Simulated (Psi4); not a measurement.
**UMP2/6-311+G(d,p) run of CCl3 (SMILES Cl[C](Cl)Cl)**

Aim: the energy change on altering one bond length of CCl3 at UMP2/6-311+G**, from 2 runs. 

The results are computed with Psi4 1.11.

1 further run of the same task is left out (set aside as unsound or not needed).

## 1. The structure to begin with

The species is CCl3 (4 atoms), meant as a doublet with charge 0. SMILES: `Cl[C](Cl)Cl`. The coordinates come from a GFN2-xTB relaxation.

Bond lengths: Cl1–C2 1.710 Å, C2–Cl3 1.710 Å, C2–Cl4 1.710 Å. Angles: Cl1–C2–Cl3 116.2°, Cl1–C2–Cl4 116.3°, Cl3–C2–Cl4 116.1°.

## 2. The energy at UMP2/6-311+G(d,p)

The input, calc.in:

```
memory 1600 mb

molecule mol {
  0 2
  Cl     0.904330    -0.610000     1.276270
  C      0.127080    -0.136620    -0.171570
  Cl    -1.468980    -0.709130    -0.392060
  Cl     0.437570     1.455750    -0.712630
  units angstrom
  symmetry c1
  no_reorient
  no_com
}

set {
  basis           6-311+G**
  reference       uhf
  puream          true
  e_convergence   1e-09
  d_convergence   1e-08
  scf_type        pk
  num_frozen_docc 16
  mp2_type        conv
  maxiter         200
}

energy("mp2")
```

Run with:

```
$ psi4 -n 1 calc.in calc.out
```

calc.out:

```text
[...]
  Running in c1 symmetry.
[...]
  Nuclear repulsion =  252.705601013224538
[...]
  Multiplicity = 2
[...]
  Nalpha       = 29
  Nbeta        = 28
[...]
    Number of basis functions: 112
[...]
   @UHF iter   1: -1416.27529303450160    4.20245e-02   2.64390e-03 DIIS/ADIIS
[...]
   @UHF iter  14: -1416.33560807303365   -7.73070e-12   4.60830e-09 DIIS
[...]
   @S^2 Observed:                7.655940076E-01
[...]
    Orbital Energies [Eh]
    ---------------------
    Alpha Occupied:
       1A   -104.879008     2A   -104.878983     3A   -104.878883
       4A    -11.434011     5A    -10.605776     6A    -10.605745
       7A    -10.605659     8A     -8.073875     9A     -8.073848
      10A     -8.073761    11A     -8.071451    12A     -8.071425
      13A     -8.071344    14A     -8.070565    15A     -8.070539
      16A     -8.070455    17A     -1.275183    18A     -1.139513
      19A     -1.139335    20A     -0.847390    21A     -0.655657
      22A     -0.655509    23A     -0.654950    24A     -0.516227
      25A     -0.516068    26A     -0.490368    27A     -0.490218
      28A     -0.464202    29A     -0.383156
    Alpha Virtual:
[...]
  @UHF Final Energy: -1416.33560807303365
   => Energetics <=
    Nuclear Repulsion Energy =            252.7056010132245376
    One-Electron Energy =               -2459.2442318787525437
    Two-Electron Energy =                 790.2030227924942665
    Total Energy =                      -1416.3356080730336544
  UHF NO Occupations:
  HONO-2 :   27  A 1.9978980
  HONO-1 :   28  A 1.9973428
[...]
 Multipole Moments:
 ------------------------------------------------------------------------------------
     Multipole            Electronic (a.u.)      Nuclear  (a.u.)        Total (a.u.)
 ------------------------------------------------------------------------------------
 L = 1.  Multiply by 2.5417464519 to convert [e a0] to [Debye]
 Dipole X            :          2.6469317           -2.6416104            0.0053214
 Dipole Y            :         -2.8450694            2.8399182           -0.0051512
 Dipole Z            :         -3.5730080            3.5667447           -0.0062633
 Magnitude           :                                                    0.0096995
[...]
	SCS-MP2 Total Energy (a.u.)        : -1416.85189156662636
	SOS-MP2 Total Energy (a.u.)        : -1416.80292619481520
	SCSN-MP2 Total Energy (a.u.)       : -1416.59414523619716
[...]
	SOS-PI-MP2 Total Energy (a.u.)     : -1416.88081254844542
[...]
	MP2 Total Energy (a.u.)            : -1416.87193595661870
[...]
```

Wall time 17 s (1 thread of Intel Xeon Platinum 8488C (Sapphire Rapids), shared host); peak memory 0.83 GiB.

## 3. The distorted shape at the same level

The input, ccl3.xyz:

```xyz
4
CCl3
Cl     0.857762    -0.848825     1.357419
C      0.080512    -0.375445    -0.090421
Cl    -1.515548    -0.947955    -0.310911
Cl     0.437570     1.455750    -0.712630
```

The input, run.py:

```python
import psi4

psi4.set_memory('1600 MB')
psi4.set_num_threads(1)
psi4.set_output_file('psi4.out', False)

with open('ccl3.xyz') as f:
    atoms = ''.join(f.readlines()[2:])
mol = psi4.geometry('0 2\n' + atoms + 'symmetry c1\nno_reorient\nno_com')

psi4.set_options({
    'basis': '6-311+G**',
    'reference': 'uhf',
    'puream': True,
    'e_convergence': 1e-09,
    'd_convergence': 1e-08,
    'scf_type': 'pk',
    'num_frozen_docc': 16,
    'mp2_type': 'conv',
    'maxiter': 200,
})

e, wfn = psi4.energy('mp2', return_wfn=True)
print(f'mp2 energy: {e:.10f} Eh')
```

Run with:

```
$ python run.py
```

psi4.out:

```text
[...]
  Running in c1 symmetry.
[...]
  Nuclear repulsion =  241.148996230121980
[...]
  Multiplicity = 2
[...]
  Nalpha       = 29
  Nbeta        = 28
[...]
    Number of basis functions: 112
[...]
   @UHF iter   1: -1416.23780831654949   -2.56034e-01   3.00235e-03 ADIIS/DIIS
[...]
   @UHF iter  18: -1416.31614294106907   -7.50333e-12   5.05356e-09 DIIS
[...]
   @S^2 Observed:                7.695015627E-01
[...]
    Orbital Energies [Eh]
    ---------------------
    Alpha Occupied:
       1A   -104.892873     2A   -104.892765     3A   -104.868057
       4A    -11.459645     5A    -10.618995     6A    -10.618897
       7A    -10.590719     8A     -8.087348     9A     -8.087249
      10A     -8.084540    11A     -8.084447    12A     -8.083691
      13A     -8.083595    14A     -8.058570    15A     -8.055640
      16A     -8.055503    17A     -1.258090    18A     -1.148861
      19A     -1.099066    20A     -0.855975    21A     -0.651794
      22A     -0.646054    23A     -0.626532    24A     -0.517082
      25A     -0.505669    26A     -0.494009    27A     -0.476123
      28A     -0.467486    29A     -0.400406
    Alpha Virtual:
[...]
  @UHF Final Energy: -1416.31614294106907
   => Energetics <=
    Nuclear Repulsion Energy =            241.1489962301219805
    One-Electron Energy =               -2436.0906004551279693
    Two-Electron Energy =                 778.6254612839369429
    Total Energy =                      -1416.3161429410688470
  UHF NO Occupations:
  HONO-2 :   27  A 1.9977442
  HONO-1 :   28  A 1.9957879
[...]
 Multipole Moments:
 ------------------------------------------------------------------------------------
     Multipole            Electronic (a.u.)      Nuclear  (a.u.)        Total (a.u.)
 ------------------------------------------------------------------------------------
 L = 1.  Multiply by 2.5417464519 to convert [e a0] to [Debye]
 Dipole X            :          6.0560362           -6.1616410           -0.1056048
 Dipole Y            :         14.8396175          -15.2126355           -0.3730180
 Dipole Z            :         -9.5266318            9.7007201            0.1740883
 Magnitude           :                                                    0.4249724
[...]
	SCS-MP2 Total Energy (a.u.)        : -1416.83482570299634
	SOS-MP2 Total Energy (a.u.)        : -1416.78626348107559
	SCSN-MP2 Total Energy (a.u.)       : -1416.57255147281035
[...]
	SOS-PI-MP2 Total Energy (a.u.)     : -1416.86461690441001
[...]
	MP2 Total Energy (a.u.)            : -1416.85359672350319
[...]
```

The script printed:

```text
mp2 energy: -1416.8535967235 Eh
```

Run time: 17 s. Hardware: 1 thread of Intel Xeon Platinum 8488C (Sapphire Rapids), shared host; peak memory 0.83 GiB.

## 4. Results

Level: UMP2/6-311+G**, 16 core orbitals frozen.

| quantity | value |
| --- | --- |
| first shape: total energy | -1416.87194 Eh |
| first shape: HOMO energy (Hartree–Fock orbitals) (highest over α and β) | -10.43 eV |
| first shape: LUMO energy (Hartree–Fock orbitals) (lowest over α and β) | 1.49 eV |
| first shape: correlation energy (16 core orbitals frozen) | -536.3 mEh |
| first shape: ⟨S²⟩ of the reference determinant | 0.766 |
| distorted shape: total energy | -1416.85360 Eh |
| distorted shape: HOMO energy (Hartree–Fock orbitals) (highest over α and β) | -10.90 eV |
| distorted shape: LUMO energy (Hartree–Fock orbitals) (lowest over α and β) | 1.16 eV |
| distorted shape: correlation energy (16 core orbitals frozen) | -537.5 mEh |
| distorted shape: ⟨S²⟩ of the reference determinant | 0.770 |
| energy change with the C2–Cl4 bond stretched from 1.710 to 1.967 Å | 0.499 eV |

What this shows: With the C2–Cl4 bond stretched from 1.710 to 1.967 Å the energy rises by 0.50 eV (11.5 kcal/mol). The first shape isn't relaxed at this level, so the change isn't measured from a minimum.
